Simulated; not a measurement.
Input file:

```yaml
crystal:
  periodic: [false, false, false]
  atoms:
    - {symbol: Al, position_ang: [0.000000, -0.087081, 1.180828]}
    - {symbol: Na, position_ang: [0.000000, 0.054222, -1.475721]}
    - {symbol: H, position_ang: [0.000000, 1.094344, 2.049652]}
basis:
  gaussian: {orbitals: cc-pVDZ}
magnetization: {spin_polarized: false, initial_magnetization: 1}
correlation: {method: fci, electrons: outside_noble_gas}
```

```sh
$ dft run in.yaml --threads 1 --pin off --events-out ev --progress --plain --max-ram 2393MiB
```

Output:

```
752 factors; integrals over basis functions are off by at most 1.6e-7 eV
mean field evaluation 1: about -11001.0408 eV, gradient 6.0e0 eV
mean field evaluation 2: about -11001.0483 eV, gradient 6.0e0 eV
mean field evaluation 4: about -11001.3830 eV, gradient 4.1e-1 eV
mean field evaluation 8: about -11001.3916 eV, gradient 1.3e-1 eV
mean field evaluation 16: about -10994.2279 eV, gradient 1.3e1 eV
mean field evaluation 32: about -11000.9482 eV, gradient 1.2e-6 eV
mean field evaluation 64: about -11001.3588 eV, gradient 4.8e-1 eV
mean field evaluation 96: about -11000.8693 eV, gradient 1.1e0 eV
mean field -11001.39582646 eV, -404.2938396083 hartree, gradient 6.0e-6 eV, S^2 0.750000; 12 other end points of the search recorded, 0 dependent functions left out
mean field evaluation 128: about -11001.5249 eV, gradient 4.1e-3 eV
mean field evaluation 160: about -11001.0351 eV, gradient 1.4e-1 eV
determinant -11001.39582646 eV, -404.2938396083 hartree, with singles and doubles -11003.69853697 eV, -404.3784626590 hartree
determinant -11000.94821655 eV, -404.2773902476 hartree, with singles and doubles -11003.24728232 eV, -404.3618793564 hartree
determinant -10997.94155993 eV, -404.1668976549 hartree, with singles and doubles -11000.37570298 eV, -404.2563507622 hartree
determinant -11001.39582646 eV, -404.2938396083 hartree, with singles and doubles -11003.68510937 eV, -404.3779692035 hartree
determinant -11000.94821655 eV, -404.2773902476 hartree, with singles and doubles -11003.23437657 eV, -404.3614050787 hartree
10 core orbitals not correlated: weight in the atoms' cores, before any rotation towards them, 1.000 or more for the frozen orbitals, at most 0.000 for the correlated occupied ones
reference -11001.39582646 eV, -404.2938396083 hartree; 3, 2 occupied and 28, 29 virtual orbitals, 752 factors
state -11003.75729442 eV, -404.3806219555 hartree
Total energy: -11003.75729442 eV, -404.3806219555 hartree
```

Natural occupations: 1.9533 1.8797 0.9783 0.0542 0.0328 0.0299 0.0143 0.0106 0.0104 0.0087 0.0083 0.0079 0.0036 0.0020 0.0012 0.0010 0.0009 0.0008 0.0005 0.0004 0.0003 0.0002 0.0002 0.0001.

Ran on 1 thread of Arm Neoverse N1, shared host: 26 s wall, 0.22 GiB peak host memory.
